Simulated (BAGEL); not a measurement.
# singlet SiH2OF+: a chain of runs

We compute the energy (singlet SiH2OF+, HF/def2-TZVP), then a single-point energy (doublet SiH2OF, NEVPT2(3,3)/def2-TZVP) of FH2OSi. 

The calculation is run with BAGEL 1.2.2.

2 further runs of the same task are left out: 2 set aside as unsound or not needed.

### Step 1. Starting point

SiH2OF+: 5 atoms, total charge +1, spin state singlet. As SMILES of the parent species, `O[SiH]F`. One bond was lengthened or shortened from a relaxed shape. That shape belongs to the parent species and isn't relaxed for this state.

Bond lengths: O1–Si2 1.636 Å, Si2–F3 1.603 Å, O1–H4 0.815 Å, Si2–H5 1.490 Å. Angles: O1–Si2–F3 110.5°, O1–Si2–H5 105.3°, F3–Si2–H5 107.6°, Si2–O1–H4 119.2°.

### Step 2. The energy at HF/def2-TZVP (density fitting with svp-jkfit) (run 1)

calc.json reads:

```json
{ "bagel": [

{
  "title": "molecule",
  "basis": "def2-tzvp.json",
  "df_basis": "svp-jkfit",
  "angstrom": true,
  "geometry": [
    { "atom": "O", "xyz": [      -0.757558,      -0.866680,      -0.285553 ] },
    { "atom": "Si", "xyz": [       0.141542,       0.263620,       0.483847 ] },
    { "atom": "F", "xyz": [       0.064642,       1.664420,      -0.292353 ] },
    { "atom": "H", "xyz": [      -1.564500,      -0.765100,      -0.338000 ] },
    { "atom": "H", "xyz": [       1.546442,      -0.224680,       0.395147 ] }
  ]
},

{ "title": "hf", "charge": 1 },

{ "title": "print", "file": "orbitals.molden", "orbitals": true }

]}
```

The basis set def2-TZVP is read from a file made from the Basis Set Exchange's data (not shown).

Command:

```sh
$ BAGEL_NUM_THREADS=1 BAGEL calc.json > calc.out
```

Standard output:

```text
* using 1 threads per process

  ===============================================================
  ===============================================================

  *** Geometry ***

  { "atom" : "O", "xyz" : [     -1.431577,     -1.637788,     -0.539617 ] },
  { "atom" : "Si", "xyz" : [      0.267476,      0.498170,      0.914338 ] },
  { "atom" : "F", "xyz" : [      0.122156,      3.145298,     -0.552467 ] },
  { "atom" : "H", "xyz" : [     -2.956477,     -1.445829,     -0.638727 ] },
  { "atom" : "H", "xyz" : [      2.922352,     -0.424584,      0.746720 ] },

  Number of auxiliary basis functions:      318

  Since a DF basis is specified, we compute 2- and 3-index integrals:
    o Being stored without compression. Storage requirement is 0.031 GB

  Number of basis functions:      111
  Number of electrons      :       33

    * METHOD: MOLECULE                             0.14

  *** RHF ***

  === Nuclear Repulsion ===
   111.1253856265

      * DIIS with orbital gradients will be used.

  === RHF iteration (def2-tzvp.json) ===
      0       -463.87372215          0.02905138           0.05
      1       -464.03586150          0.02242675           0.05
      2       -464.20847588          0.00146585           0.05
      3       -464.21007937          0.00036655           0.05
      4       -464.21017235          0.00017997           0.05
      5       -464.21019435          0.00005373           0.05
      6       -464.21019762          0.00001653           0.05
      7       -464.21019797          0.00000509           0.05
      8       -464.21019801          0.00000171           0.05
      9       -464.21019802          0.00000053           0.05
     10       -464.21019802          0.00000026           0.05
     11       -464.21019802          0.00000011           0.05
     12       -464.21019802          0.00000004           0.05
     13       -464.21019802          0.00000002           0.05
     14       -464.21019802          0.00000001           0.05
    * SCF iteration converged.

    * Permanent dipole moment:
           (    0.079271,     0.383416,    -1.595831) a.u.

    * METHOD: HF                                   0.85

    * METHOD: PRINT                                0.03

  ===============================================================
```

It took 1.2 s on 1 thread of Arm Neoverse V1, shared host; peak memory 0.1 GiB.

### Step 3. Doublet neutral SiH2OF: a single-point energy at NEVPT2(3,3)/def2-TZVP (density fitting with svp-jkfit) (run 2)

nevpt2.json reads:

```json
{ "bagel" : [

{
  "title" : "molecule",
  "basis" : "def2-tzvp.json",
  "df_basis" : "svp-jkfit",
  "angstrom" : "true",
  "geometry" : [
    { "atom" : "O", "xyz" : [      -0.757558,      -0.866680,      -0.285553 ] },
    { "atom" : "Si", "xyz" : [       0.141542,       0.263620,       0.483847 ] },
    { "atom" : "F", "xyz" : [       0.064642,       1.664420,      -0.292353 ] },
    { "atom" : "H", "xyz" : [      -1.564500,      -0.765100,      -0.338000 ] },
    { "atom" : "H", "xyz" : [       1.546442,      -0.224680,       0.395147 ] }
  ]
},

{
  "title" : "hf",
  "charge" : 1
},

{
  "title" : "casscf",
  "nstate" : 1,
  "nact" : 3,
  "nclosed" : 15,
  "charge" : 0,
  "nspin" : 1,
  "active" : [9, 17, 21],
  "maxiter" : 200,
  "natocc" : "true"
},

{
  "title" : "nevpt2",
  "nstate" : 1,
  "nact" : 3,
  "nclosed" : 15,
  "charge" : 0,
  "nspin" : 1,
  "active" : [9, 17, 21],
  "maxiter" : 200,
  "natocc" : "true",
  "ncore" : 7
},

{
  "title" : "print",
  "file" : "orbitals.molden",
  "orbitals" : "true"
}

]}
```

The basis set def2-TZVP is read from a file made from the Basis Set Exchange's data (not shown).

Command:

```sh
$ BAGEL_NUM_THREADS=1 BAGEL nevpt2.json > nevpt2.out
```

Standard output:

```text
* using 1 threads per process

  ===============================================================
  ===============================================================

  *** Geometry ***

  { "atom" : "O", "xyz" : [     -1.431577,     -1.637788,     -0.539617 ] },
  { "atom" : "Si", "xyz" : [      0.267476,      0.498170,      0.914338 ] },
  { "atom" : "F", "xyz" : [      0.122156,      3.145298,     -0.552467 ] },
  { "atom" : "H", "xyz" : [     -2.956477,     -1.445829,     -0.638727 ] },
  { "atom" : "H", "xyz" : [      2.922352,     -0.424584,      0.746720 ] },

  Number of auxiliary basis functions:      318

  Since a DF basis is specified, we compute 2- and 3-index integrals:
    o Being stored without compression. Storage requirement is 0.031 GB

  Number of basis functions:      111
  Number of electrons      :       33

    * METHOD: MOLECULE                             0.14

  *** RHF ***

  === Nuclear Repulsion ===
   111.1253856265

      * DIIS with orbital gradients will be used.

  === RHF iteration (def2-tzvp.json) ===
      0       -463.87372215          0.02905138           0.05
      1       -464.03586150          0.02242675           0.05
      2       -464.20847588          0.00146585           0.05
      3       -464.21007937          0.00036655           0.05
      4       -464.21017235          0.00017997           0.05
      5       -464.21019435          0.00005373           0.05
      6       -464.21019762          0.00001653           0.05
      7       -464.21019797          0.00000509           0.05
      8       -464.21019801          0.00000171           0.06
      9       -464.21019802          0.00000053           0.05
     10       -464.21019802          0.00000026           0.05
     11       -464.21019802          0.00000011           0.05
     12       -464.21019802          0.00000004           0.05
     13       -464.21019802          0.00000002           0.05
     14       -464.21019802          0.00000001           0.05
    * SCF iteration converged.

    * Permanent dipole moment:
           (    0.079271,     0.383416,    -1.595831) a.u.

    * METHOD: HF                                   0.88

  ---------------------------
      CASSCF calculation
  ---------------------------

    ==== Active orbitals : =====
         Orbital 9
         Orbital 17
         Orbital 21
    ============================

    * nstate   :      1
    * nclosed  :     15
    * nact     :      3
    * nvirt    :     93
  === CASSCF iteration (def2-tzvp.json) ===

    * Using the second-order algorithm

      0  0      -464.50827794     1.24e-02      0.02

      1  0      -464.53842776     7.21e-04      0.39

      2  0      -464.53906166     2.35e-04      0.36

      3  0      -464.54914773     6.86e-04      0.31

      4  0      -464.55358622     3.74e-04      0.54

      5  0      -464.55403468     1.53e-04      0.50

      6  0      -464.55405959     6.76e-05      0.49

      7  0      -464.55406108     2.69e-05      0.51

      8  0      -464.55406120     1.00e-05      0.54

      9  0      -464.55406122     3.60e-06      0.58

     10  0      -464.55406122     1.28e-06      0.56

     11  0      -464.55406122     4.50e-07      0.51

     12  0      -464.55406122     1.59e-07      0.48

     13  0      -464.55406122     5.61e-08      0.44

     14  0      -464.55406122     1.99e-08      0.38

     15  0      -464.55406122     7.06e-09      0.36

    * Second-order optimization converged. *

     guess   0:   closed 1..                  open .1.

  === FCI iteration ===

      0  0      -464.53836599     7.35e-02      0.00
      1  0      -464.55405900     6.86e-04      0.00
      2  0      -464.55406121     5.41e-05      0.00
      3  0      -464.55406122     2.96e-06      0.00
      4  0      -464.55406122     1.74e-07      0.00
      5  0      -464.55406122     6.03e-09      0.00
      6  0 *    -464.55406122     3.67e-11      0.00

     * ci vector, state   0, <S^2> = 0.7500
       2a.     0.9974742739
       .a2     0.0708977448

    * METHOD: CASSCF                               7.10

    * freezing 7 orbitals

  === DF-NEVPT2 calculation ===

    * 3-index integral transformation done
    * assembly done

      NEVPT2 correlation energy:   -0.5573507153      0.29

          (+0)     -0.4352735031
          (+0)'    -0.0360743533
          (+1)     -0.0141671452
          (+1)'    -0.0006297046
          (+2)     -0.0002706427
          (-1)     -0.0595544541
          (-1)'    -0.0006634904
          (-2)     -0.0107174219

      NEVPT2 total energy:       -465.1114119355

    * METHOD: NEVPT2                               0.41

    * METHOD: PRINT                                0.03

  ===============================================================
```

Run time: 8.7 s. Hardware: 1 thread of Arm Neoverse V1, shared host; peak memory 0.14 GiB.

### Step 4. Outcome

```
                            quantity          value
   run 1, HF/def2-TZVP: total energy  -464.21020 Eh
    run 1, HF/def2-TZVP: HOMO energy      -21.72 eV
    run 1, HF/def2-TZVP: LUMO energy       -8.11 eV
  run 1, HF/def2-TZVP: HOMO–LUMO gap       13.61 eV
doublet neutral SiH2OF: total energy  -465.11141 Eh
```
